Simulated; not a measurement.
# BSiH (singlet): inputs that go wrong at angle B2–Si1–H3 = 180.0°

2 inputs are run for BSiH (singlet) as typed; the log has to tell whether the result can be used and what must change.

The runs use an electronic-structure code, Gaussian basis; the settings change from run to run.

11 further runs of the same task are left out: 9 that didn't finish, 2 set aside as unsound or not needed.

## Step 1: What is computed

The geometry derives from a PBE0/def2-TZVP stationary point (not a proven minimum). One angle is set to the value named; bond lengths are kept.

3 atoms, charge 0, spin multiplicity 1.

Atoms are counted from 1 here; the program's logs count them from 0.

Bond lengths: Si1–B2 2.039 Å, Si1–H3 1.516 Å. Angles: B2–Si1–H3 180.0°.

Coordinates:

```
Si    0.00000    0.00000    0.17423
B     0.00000    0.00000   -1.86433
H     0.00000    0.00000    1.69009
```

## Step 2: Try 1

Input file in.yaml:

```yaml
crystal:
  periodic: [false, false, false]
  atoms:
    - {symbol: Si, position_ang: [0.000000, 0.000000, 0.174230]}
    - {symbol: B, position_ang: [0.000000, 0.000000, -1.864326]}
    - {symbol: H, position_ang: [0.000000, 0.000000, 1.690095]}
basis:
  gaussian: {orbitals: cc-pVDZ, point_charges: [{charge: -1.00, position_ang: [3.054, -0.313, -0.044]}]}
correlation: {active_space: {window: {electrons: 2, orbitals: 2}, states: [{multiplicity: 1, weights: [1, 1]}], root: 2}}
```

Launch:

```console
$ dft run in.yaml --threads 1 --pin off --events-out ev --progress --plain --max-ram 2393MiB
```

Output:

```text
Error: the active space averages no state 2, counted from zero
```

Wall time 0.03 s (1 thread of Arm Neoverse V1, shared host).

**Diagnosis.** The run was refused. The root asked for lies beyond the states averaged. Fix: average more states or name a lower root.

## Step 3: Try 2

Input file in.yaml:

```yaml
crystal:
  periodic: [false, false, false]
  atoms:
    - {symbol: Si, position_ang: [0.000000, 0.000000, 0.174230]}
    - {symbol: B, position_ang: [0.000000, 0.000000, -1.864326]}
    - {symbol: H, position_ang: [0.000000, 0.000000, 1.690095]}
basis:
  gaussian: {orbitals: STO-3G, point_charges: [{charge: 0.50, position_ang: [2.776, 0.130, 0.735]}]}
hamiltonian: {xc: pbe}
correlation: {method: fic_mrcisd_q, electrons: all, active_space: {window: {electrons: 2, orbitals: 2}}}
```

Same command.

Output:

```text
Error: invalid value for `correlation.active_space`: it starts from restricted Hartree–Fock orbitals; set hamiltonian.xc: hf without magnetization.spin_polarized
```

Run time: 0.03 s. Hardware: 1 thread of Arm Neoverse V1, shared host.

What is wrong: The run was refused. An active space is asked on a functional's orbitals. Fix: start from Hartree-Fock.

## Step 4: How the runs ended

| try | level | ended | cause | time |
| --- | --- | --- | --- | --- |
| 1 | CASSCF(2,2)/cc-pVDZ | refused | the root asked for lies beyond the states averaged | 0.03 s |
| 2 | MRCISD+Q(2,2)/STO-3G | refused | an active space is asked on a functional's orbitals | 0.03 s |

2 refused.
